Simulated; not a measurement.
Gas-phase electronic energies from the program, PBE0-D4/def2-TZVP geometries. CCSD(T)/CBS adds triple-zeta CCSD(T) − MP2 to the extrapolated MP2 energy (def2 sets, frozen cores). Each species was taken in one conformer, which may not be the lowest.

Reaction (isomerisation): `C=C(C)NC=N` → `CNCC=C=N`

`C=C(C)NC=N`:

Cartesian coordinates in Å:
```
C -0.224 -0.536 -2.011
C -0.178 -0.091 -0.752
C -1.007 1.055 -0.279
N 0.676 -0.719 0.157
C 0.917 -0.476 1.479
N 0.370 0.432 2.179
H -0.877 -0.067 -2.733
H 0.381 -1.370 -2.350
H -0.382 1.860 0.110
H -1.609 1.425 -1.108
H -1.659 0.758 0.544
H 1.204 -1.482 -0.230
H 1.661 -1.182 1.866
H 0.727 0.394 3.127
```

`CNCC=C=N`:

Cartesian coordinates in Å:
```
C -1.694 -0.444 -0.026
N -0.759 -0.965 0.945
C 0.632 -0.835 0.559
C 1.145 0.579 0.390
C 1.392 1.115 -0.776
N 1.740 1.548 -1.863
H -2.712 -0.558 0.352
H -1.618 -1.028 -0.949
H -1.536 0.613 -0.285
H -0.910 -0.528 1.846
H 0.775 -1.382 -0.377
H 1.239 -1.340 1.315
H 1.286 1.199 1.269
H 1.020 2.028 -2.400
```

| species | CCSD/CBS(def2) energy (Eh) |
| --- | --- |
| `C=C(C)NC=N` | -266.34630 |
| `CNCC=C=N` | -266.30926 |

Question: Work out ΔE.

Answer: ΔE = (-266.30926) − (-266.34630) = 0.03704 Eh = +23.2 kcal/mol. CCSD(T)/CBS gives +23.5 kcal/mol.

Largest T1 diagnostic among the species: 0.013.

From PBE to PBE0 (25 % exact exchange), in def2-TZVPP and without D4, ΔE moves by +0.8 kcal/mol. The D4 term adds +0.8 kcal/mol with B3LYP and +0.4 kcal/mol with PBE0; it sums over pairs of atoms, weighted by their polarisabilities, and B3LYP, whose exchange is more repulsive, gets the larger term.

B3LYP here is the variant with VWN-RPA as its local correlation; programs differ in this.

Wall-clock times of runs on species here (14 atoms): PBE0-D4/def2-TZVPP single point (2 runs), 3.8 to 3.9 s each; PBE0-D4/def2-TZVP relaxation (2 runs), 28 to 63 s each; CCSD(T)/def2-TZVPP single point (2 runs), 18 min each. They ran on 4 threads of Arm Neoverse V1. The hosts were shared, and the program was a development build.
